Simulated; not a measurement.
# Molecular dynamics of C2H6O + H4N, charge +1

Input file:

```yaml
crystal:
  periodic: [false, false, false]
  atoms:
    - { symbol: "N", position_ang: [-0.230122, 0.092957, -2.126484] }
    - { symbol: H, position_ang: [-0.973976, 0.757557, -2.494719] }
    - { symbol: H, position_ang: [-0.686234, -0.864406, -2.050606] }
    - { symbol: H, position_ang: [0.289717, 0.482874, -1.043392] }
    - { symbol: H, position_ang: [0.508456, 0.01646, -2.887771] }
    - { symbol: C, position_ang: [-0.654909, -0.45032, 1.562781] }
    - { symbol: C, position_ang: [0.806512, -0.164736, 1.082469] }
    - { symbol: O, position_ang: [0.870713, 0.875058, -0.030784] }
    - { symbol: H, position_ang: [-0.610832, -1.208779, 2.371639] }
    - { symbol: H, position_ang: [-1.28333, -0.851122, 0.742071] }
    - { symbol: H, position_ang: [-1.124282, 0.467577, 1.973984] }
    - { symbol: H, position_ang: [1.292531, -1.069634, 0.644778] }
    - { symbol: H, position_ang: [1.44297, 0.226966, 1.914085] }
    - { symbol: H, position_ang: [0.352785, 1.689449, 0.342049] }
total_charge: 1
basis:
  gaussian: { orbitals: STO-3G }
hamiltonian:
  xc: blyp
  dispersion: d4
md:
  timestep: 0.5
  n_steps: 400
  ensemble: nve
  temperature: 500.0
  initial_velocities: maxwell_boltzmann
  seed: 116622
  masses: [{ species: H, mass: 2.014 }]
```

Command:

```bash
$ dft run input.yaml --threads 1 --pin off --max-ram 2048MiB --backend cpu --events-out ev --progress --plain --runs-dir out
```

It starts from a relaxed structure.

Output, in part (step lines, the closing report, with atoms numbered from 0; the dipole of an ion depends on the origin):

```
md step     0: t =     0.00 fs  T =   500.0 K  F+E_penalty+E_count = -5692.89598712 eV  E_kin = 0.775560 eV  conserved = -5692.12042713 eV  (21 SCF iters)
md step    33: t =    16.50 fs  T =   275.6 K  F+E_penalty+E_count = -5692.54588536 eV  E_kin = 0.427492 eV  conserved = -5692.11839293 eV  (22 SCF iters)
md step    34: t =    17.00 fs  T =   276.5 K  F+E_penalty+E_count = -5692.54748102 eV  E_kin = 0.428906 eV  conserved = -5692.11857534 eV  (26 SCF iters)
md step    35: t =    17.50 fs  T =   279.0 K  F+E_penalty+E_count = -5692.55152816 eV  E_kin = 0.432686 eV  conserved = -5692.11884184 eV  (27 SCF iters)
md step    36: t =    18.00 fs  T =   280.3 K  F+E_penalty+E_count = -5692.55385380 eV  E_kin = 0.434741 eV  conserved = -5692.11911237 eV  (27 SCF iters)
md step    37: t =    18.50 fs  T =   277.8 K  F+E_penalty+E_count = -5692.55023753 eV  E_kin = 0.430930 eV  conserved = -5692.11930795 eV  (26 SCF iters)
md step    38: t =    19.00 fs  T =   269.7 K  F+E_penalty+E_count = -5692.53764640 eV  E_kin = 0.418276 eV  conserved = -5692.11937046 eV  (26 SCF iters)
md step    39: t =    19.50 fs  T =   255.2 K  F+E_penalty+E_count = -5692.51515752 eV  E_kin = 0.395885 eV  conserved = -5692.11927240 eV  (27 SCF iters)
[... lines left out ...]
Total energy: -5692.63304891 eV, -209.2004059421 hartree
Atom 0 at    -0.292301     0.144820    -2.144514 Å, force     0.641513     0.072378     0.670194 eV/Å
Atom 1 at     0.453997    -0.500443    -2.552430 Å, force    -0.602247    -0.234572    -0.170196 eV/Å
Atom 2 at    -0.537549     0.855662    -2.912550 Å, force    -0.044846    -0.306561     0.616214 eV/Å
Atom 3 at     0.243384     0.551064    -1.052663 Å, force    -0.590878     0.310459    -0.309257 eV/Å
Atom 4 at    -1.160568    -0.406956    -1.842289 Å, force     0.324857     0.023689    -0.770004 eV/Å
Atom 5 at    -0.498593    -0.666760     1.494900 Å, force     0.609705     0.086355    -0.005398 eV/Å
Atom 6 at     0.895008    -0.058230     1.127014 Å, force    -0.750757    -0.865904    -1.186636 eV/Å
Atom 7 at     0.690050     0.953892     0.002400 Å, force     1.925977    -1.096747    -0.277593 eV/Å
Atom 8 at    -0.420235    -1.309454     2.370529 Å, force     0.292059    -0.451087     0.695421 eV/Å
Atom 9 at    -0.879262    -1.296174     0.678245 Å, force    -0.336480     0.096865    -0.325319 eV/Å
Atom 10 at    -1.165169     0.154768     1.766787 Å, force    -0.747957     0.324760    -0.064714 eV/Å
Atom 11 at     1.568816    -0.840283     0.697516 Å, force     0.095638     0.168113     0.000944 eV/Å
Atom 12 at     1.387393     0.429621     1.977662 Å, force     0.309407     0.586319     0.476949 eV/Å
Atom 13 at     0.124615     1.677805     0.382265 Å, force    -1.125990     1.285934     0.649395 eV/Å
Dipole moment:    -0.279445     0.130068    -0.855377 e Å
```

The steps, from the saved trajectory:

```tsv
time (fs)	T (K)	potential energy less start (eV)	conserved less start (meV/atom)
0	500	0.000	0.00
6.5	239	0.406	0.09
13	304	0.305	0.07
19.5	255	0.381	0.08
26	327	0.269	0.05
32.5	297	0.317	0.09
39	292	0.324	0.10
45.5	284	0.336	0.10
52	219	0.437	0.13
58.5	304	0.305	0.10
65	293	0.323	0.12
71.5	236	0.411	0.15
78	242	0.403	0.15
84.5	298	0.315	0.12
91	256	0.380	0.14
97.5	266	0.365	0.16
104	288	0.331	0.13
110.5	230	0.421	0.15
117	288	0.330	0.11
123.5	234	0.414	0.13
130	234	0.415	0.14
136.5	231	0.420	0.16
143	345	0.242	0.09
149.5	205	0.460	0.14
156	197	0.472	0.14
162.5	293	0.322	0.11
169	260	0.374	0.13
175.5	272	0.356	0.13
182	296	0.318	0.10
188.5	215	0.444	0.16
195	212	0.449	0.14
```

All steps were run. The conserved energy stayed within 0.2 meV per atom of its start (net change 0.077 meV per atom), so the integration is sound. Over the second half the temperature averaged 0.53 of the 500 K drawn at the start: a run that starts near a minimum puts about half its kinetic energy into the potential. A run of 0.2 ps of so small a system gives no equilibrium averages. Limits of this set-up: minimal basis.

No bond is clearly made or broken; grazing contacts change: N1–H4 1.26 → 1.28 Å. It ends as C2H6O + H + H3N (total charge +1). Pairs count as bonded within 1.25 times the sum of covalent radii (0.12 Å more for H–H).

Last frame:

```xyz
14
Properties=species:S:1:pos:R:3
N -0.292 0.145 -2.144
H 0.454 -0.500 -2.552
H -0.537 0.856 -2.913
H 0.243 0.551 -1.053
H -1.161 -0.407 -1.842
C -0.499 -0.667 1.495
C 0.895 -0.058 1.127
O 0.690 0.954 0.002
H -0.420 -1.310 2.370
H -0.879 -1.296 0.678
H -1.165 0.155 1.767
H 1.569 -0.840 0.698
H 1.387 0.430 1.978
H 0.125 1.678 0.382
```

Run time: 6.6 min on 1 thread of Intel(R) Xeon(R) 6975P-C (Granite Rapids) (shared host), peak memory 0.1 GiB.
